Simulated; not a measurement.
Reaction: H2S (sulfane, SMILES S) → H2S+ (parent SMILES S, doublet) + e-
Each species at its own B3LYP-D3(BJ)/def2-TZVP minimum.

Total energies in hartree. Radicals and triplets start from unrestricted determinants; spin-orbit coupling is neglected. Cores are frozen in correlated methods. No relativity.

```csv
species,HF/cc-pV(T+d)Z,CCSD(T)/cc-pV(T+d)Z,HF/cc-pV(Q+d)Z,CCSD(T)/cc-pV(Q+d)Z,CCSDT(Q)/cc-pV(Q+d)Z
"1: H2S (sulfane, SMILES S)",-398.71493,-398.93816,-398.71899,-398.95726,-398.95839
"2: H2S+ (parent SMILES S, doublet)",-398.37672,-398.55972,-398.38059,-398.57449,-398.57558
```

Problem. Work out the adiabatic ionisation energy (0 K, harmonic B3LYP-D3(BJ) zero-point energies) in eV: take Hartree-Fock from cc-pV(Q+d)Z, extrapolate the CCSD(T) correlation energy as X^-3 (X = 3, 4), and add CCSDT(Q) - CCSD(T) in cc-pV(Q+d)Z. The further terms named in the bracket sum to -0.00066 hartree. 1 hartree = 27.211 eV.

Solution. 
Species 1: correlation (64·(-0.23827) - 27·(-0.22323))/37 = -0.24925; step -0.00113; E1 = -398.71899 + (-0.24925) + (-0.00113) = -398.96937
Species 2: correlation (64·(-0.19390) - 27·(-0.18300))/37 = -0.20185; step -0.00109; E2 = -398.38059 + (-0.20185) + (-0.00109) = -398.58353
-1·E1 +1·E2 -0.00066 = 0.38518 hartree = 10.48 eV. Measured: 10.46 eV (CCCBDB table in ASE). The composite differs from it by +0.02 eV; core, relativistic and spin-orbit terms are not in it.
